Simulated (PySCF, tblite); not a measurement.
Isomers of [C5H9N]+ (charge +1 and doublet state), one GFN2-xTB conformer each. Single-point energies are computed at B3LYP/pcH-1 (PySCF, gas phase, no added dispersion term), electronic only. GFN2-xTB treats the open shell by occupation alone, and not every SCF solution was tested for stability.

| SMILES | GFN2-xTB relative energy (kJ/mol) |
| --- | --- |
| CC[N+]1C=CC1 | 103.9 |
| C[N+]1CC=CC1 | 0.0 |

Conformers: `[CH3:1][CH2:2][N+:3]1[CH:4]=[CH:5][CH2:6]1` (charge +1 and doublet state) with C1–C2–N3–C4 -3°.

What does B3LYP/pcH-1 give for the same structures?

| SMILES | B3LYP/pcH-1 E (Eh) | B3LYP/pcH-1 (kJ/mol) | GFN2-xTB (kJ/mol) | point group |
| --- | --- | --- | --- | --- |
| C[N+]1CC=CC1 | -250.40720 | 0.0 | 0.0 | Cs |
| CC[N+]1C=CC1 | -250.38301 | 63.5 | 103.9 | near Cs |

Both levels put the same isomer lowest. As drawn, the higher has a four-membered ring, which the lower lacks.

What happens when harmonic zero-point energies from GFN2-xTB frequencies are added?

```tsv
SMILES	ZPE (kJ/mol)	electronic (kJ/mol)	with ZPE (kJ/mol)
C[N+]1CC=CC1	332.3	0.0	0.0
CC[N+]1C=CC1	333.4	63.5	64.6
```

The zero-point energies span 1.1 kJ/mol. The order is unchanged.

Wall time of the runs with 15 atoms in the input: PySCF (2 runs), 38 to 47 s each. They ran on one thread of Arm Neoverse V1 or Arm Neoverse V2. The times give a sense of scale. The hosts were shared with other jobs, which can slow a run.
